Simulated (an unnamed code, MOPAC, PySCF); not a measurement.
Reaction (SMILES): CC[O-] → C[CH-]O

Wanted: isomerisation energy (enthalpy at 298 K), in kcal/mol. Set-up: frozen cores in correlated levels; dispersion terms only where a functional's name holds one; 6-31G* and kin with 6d, 5d where marked; non-relativistic; PM7 with its own dispersion and hydrogen-bond terms; no spin-orbit coupling. CBS marks a two-point X^-3 extrapolation of the correlation energy; Hartree-Fock from the larger set. The bracket is a focal-point correction in the basis named. First-principles rows: single points at B3LYP-D3(BJ) geometries (unnamed code), with unscaled harmonic terms from B3LYP/6-31G* at its own minima. Semi-empirical rows: MOPAC heats of formation at their own minima for 298 K. Sets without +, aug- or the D of def2-TZVPD hold no diffuse functions, which anions need.

```
species  coefficient  E at M06-2X/6-31G* (5d) (PySCF), Eh  E at wB97X-V/def2-TZVPD (unnamed code), Eh  H(298 K) - E, kcal/mol  heat of formation at PM7 (MOPAC), kcal/mol
-------  -----------  -----------------------------------  ------------------------------------  ----------------------  ------------------------------------------
CC[O-]            -1                           -154.31394                            -154.43507                   43.23                                      -44.18
C[CH-]O           +1                           -154.24610                            -154.37622                   42.76                                      -17.42
```

Coupled cluster (unnamed code) is a level with limits of its own, used here on species with T1 under 0.025 (0.045 for open shells) and stable references: RI-MP2/CBS(aug-cc-pVTZ,aug-cc-pVQZ)+[CCSD(T)-MP2]/aug-cc-pVTZ. Value to compare with, RI-MP2/CBS(aug-cc-pVTZ,aug-cc-pVQZ)+[CCSD(T)-MP2]/aug-cc-pVTZ (unnamed code): 34.2 kcal/mol. 1 Eh = 627.5095 kcal/mol.

Compute it at each level from the table, and compare with RI-MP2/CBS(aug-cc-pVTZ,aug-cc-pVQZ)+[CCSD(T)-MP2]/aug-cc-pVTZ (unnamed code).


- M06-2X/6-31G* (5d): the sum of coefficient times E is 0.06784 Eh, or 42.57 kcal/mol; the thermal terms add -0.47. Result: 42.1 kcal/mol. Its difference against RI-MP2/CBS(aug-cc-pVTZ,aug-cc-pVQZ)+[CCSD(T)-MP2]/aug-cc-pVTZ (unnamed code) is 7.9 kcal/mol.
- wB97X-V/def2-TZVPD: the sum of coefficient times E is 0.05885 Eh, or 36.93 kcal/mol; the thermal terms add -0.47. Result: 36.5 kcal/mol. Its difference against RI-MP2/CBS(aug-cc-pVTZ,aug-cc-pVQZ)+[CCSD(T)-MP2]/aug-cc-pVTZ (unnamed code) is 2.3 kcal/mol.
- PM7: the sum of coefficient times heat of formation is 26.76 kcal/mol; it needs no thermal term. Its difference against RI-MP2/CBS(aug-cc-pVTZ,aug-cc-pVQZ)+[CCSD(T)-MP2]/aug-cc-pVTZ (unnamed code) is -7.4 kcal/mol.
